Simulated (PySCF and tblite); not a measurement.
4 constitutional isomers of C₄H₁₀O:

```json
{"isomer": "A", "SMILES": "[CH3:1][CH2:2][CH2:3][O:4][CH3:5]"}
{"isomer": "B", "SMILES": "[CH3:1][O:2][CH:3]([CH3:4])[CH3:5]"}
{"isomer": "C", "SMILES": "[CH3:1][CH2:2][O:3][CH2:4][CH3:5]"}
{"isomer": "D", "SMILES": "[CH3:1][CH2:2][CH2:3][CH2:4][OH:5]"}
```

Computed spectrum of one of them (conformer average at 298.15 K; GFN1-xTB geometries, energies CAM-B3LYP/6-31+G* (IEF-PCM, cyclohexane) (D3(BJ) added where defined), GIAO shieldings LDA/pcSseg-1 (IEF-PCM, cyclohexane); references on GFN2-xTB geometries), in ppm: ¹H (against TMS): 3.94 (4H), 1.35 (6H). ¹³C (against TMS): 76.1 (2C), 17.9 (2C). Of the H, only those on carbon are given.

Q: Which isomer is it?

A: C. It shows 2 carbon signals, which only C gives by symmetry. Assigned: ¹H (against TMS): 3.94 (H2/H4, 4H), 1.35 (H1/H5, 6H). ¹³C (against TMS): 76.1 (C2/C4), 17.9 (C1/C5). For comparison, at another level (GFN2-xTB geometries, energies PBE0/def2-TZVP (IEF-PCM, chloroform) (D3(BJ) added where defined), GIAO shieldings wB97X-D/pcSseg-1 (IEF-PCM, chloroform)) the isomers give: A: ¹H (against TMS): 3.57 (H5, 3H), 3.41 (H3, 2H), 1.54 (H2, 2H), 0.98 (H1, 3H). ¹³C (against TMS): 78.7 (C3), 61.7 (C5), 27.4 (C2), 13.2 (C1). B: ¹H (against TMS): 3.58 (H1, 3H), 3.43 (H3, 1H), 1.16 (H4/H5, 6H). ¹³C (against TMS): 77.2 (C3), 59.2 (C1), 24.1 (C4/C5). C: ¹H (against TMS): 3.63 (H2/H4, 4H), 1.27 (H1/H5, 6H). ¹³C (against TMS): 70.6 (C2/C4), 18.4 (C1/C5). D: ¹H (against TMS): 3.88 (H4, 2H), 1.42 (H3, 2H), 1.31 (H2, 2H), 1.04 (H1, 3H). ¹³C (against TMS): 68.3 (C4), 40.7 (C3), 22.9 (C2), 16.9 (C1). H not on carbon is left out.

Shifts are unscaled: against experiment ¹³C can be off by 15 ppm or more and ¹H by 0.8 ppm. At least one structure keeps an imaginary mode at the tight-binding level. The cap on conformers cut off some of the population, so the set may be incomplete.

Time and hardware: the calculation behind this (15 atoms in its input) took 6.5 min (wall time) on one thread of Intel Xeon 6975P-C, with a peak memory of 0.82 GiB. The host was shared with other jobs, which can slow a run.
